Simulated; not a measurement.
in.yaml

```yaml
crystal:
  periodic: [false, false, false]
  atoms:
    - {symbol: Si, position_ang: [-1.621956, 0.028327, 0.000000]}
    - {symbol: H, position_ang: [-2.116828, 1.428035, 0.000001]}
    - {symbol: H, position_ang: [-2.116827, -0.671527, 1.212183]}
    - {symbol: H, position_ang: [-2.116828, -0.671527, -1.212182]}
    - {symbol: H, position_ang: [0.237044, 0.028327, 0.000000]}
    - {symbol: Si, position_ang: [1.677044, 0.028327, 0.000000]}
    - {symbol: H, position_ang: [2.289225, -0.845957, 1.090012]}
    - {symbol: H, position_ang: [2.289224, -0.845957, -1.090013]}
basis:
  gaussian: {orbitals: STO-3G}
magnetization: {spin_polarized: true, initial_magnetization: 0}
correlation: {method: ccsd, electrons: outside_noble_gas}
scf: {omitted_lower_state_checks: [cluster_reference]}
```

```sh
$ dft run in.yaml --threads 1 --pin off --events-out ev --progress --plain --max-ram 2393MiB
```

Roughly how long does this take on 1 thread of AMD EPYC 7R43, shared host, and how much host memory?

1.9 s wall and 0.23 GiB.

```
these checks for a lower state are left out or cut short: cluster_reference
262 factors; integrals over basis functions are off by at most 4.9e-5 eV
mean field evaluation 1: about -15631.6838 eV, gradient 8.4e0 eV
mean field evaluation 2: about -15631.7062 eV, gradient 8.3e0 eV
mean field evaluation 4: about -15632.5041 eV, gradient 6.4e-1 eV
mean field evaluation 8: about -15632.5109 eV, gradient 2.8e-2 eV
mean field evaluation 16: about -15632.5105 eV, gradient 1.3e-6 eV
mean field evaluation 32: about -15633.4204 eV, gradient 2.7e-1 eV
mean field evaluation 64: about -15633.4452 eV, gradient 5.0e-5 eV
mean field -15633.44516815 eV, -574.5185131997 hartree, gradient 2.4e-6 eV, S^2 0.831050; 5 other end points of the search recorded, 0 dependent functions left out
10 core orbitals not correlated: weight in the atoms' cores, before any rotation towards them, 1.000 or more for the frozen orbitals, at most 0.000 for the correlated occupied ones
reference -15633.44516815 eV, -574.5185131997 hartree; 7, 7 occupied and 7, 7 virtual orbitals, 262 factors
second order -2.04677683 eV of doubles, -0.00000000 eV of singles
cycle   1  -2.71943389 eV  change   -6.7e-1 eV  update   7.4e-2
cycle   2  -3.12456385 eV  change   -4.1e-1 eV  update   3.4e-2
cycle   3  -3.14522566 eV  change   -2.1e-2 eV  update   1.6e-2
cycle   4  -3.16952335 eV  change   -2.4e-2 eV  update   1.4e-2
cycle   5  -3.18962299 eV  change   -2.0e-2 eV  update   1.2e-2
cycle   6  -3.22656906 eV  change   -3.7e-2 eV  update   9.2e-3
cycle   7  -3.25856919 eV  change   -3.2e-2 eV  update   5.5e-3
cycle   8  -3.26095871 eV  change   -2.4e-3 eV  update   2.4e-3
cycle   9  -3.26364344 eV  change   -2.7e-3 eV  update   1.0e-3
cycle  10  -3.26553045 eV  change   -1.9e-3 eV  update   4.3e-4
cycle  11  -3.26564291 eV  change   -1.1e-4 eV  update   1.3e-4
cycle  12  -3.26560818 eV  change    3.5e-5 eV  update   4.9e-5
cycle  13  -3.26554868 eV  change    5.9e-5 eV  update   2.2e-5
cycle  14  -3.26554541 eV  change    3.3e-6 eV  update   7.2e-6
Total energy: -15636.71071356 eV, -574.6385197801 hartree
Checks for a lower state left out: cluster_reference
```
